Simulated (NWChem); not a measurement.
Total energies of trifluoromethane (CHF$_{3}$)

```xyz
5

F      0.0778    -0.6307     1.0784
C     -0.3318     0.0262     0.0000
F      0.0778    -0.6307    -1.0784
F      0.2246     1.2314     0.0000
H     -1.4316     0.1128     0.0000
```
Charge 0, spin multiplicity 1.

Everything below was run with NWChem. All single points use one geometry, from PBE0/def2-SVP, a minimum by its harmonic frequencies.

Basis set: 6-31G* (58 functions).

```
method   total energy (Ha)
-------  -----------------
RHF             -336.76709
MP2             -337.39741
B2PLYP          -337.95545
PBE             -337.89457
B3LYP           -338.22178
M06-2X          -338.10962
CCSD(T)         -337.42141
```

Total energies of different functionals aren't comparable as a measure of quality: only differences taken within one method are. 

The correlated methods keep 4 core orbitals frozen. B3LYP has NWChem's definition, with VWN1-RPA local correlation. The Pople sets run with spherical d functions. Coupled-cluster values serve here as a point of comparison, not as the truth.
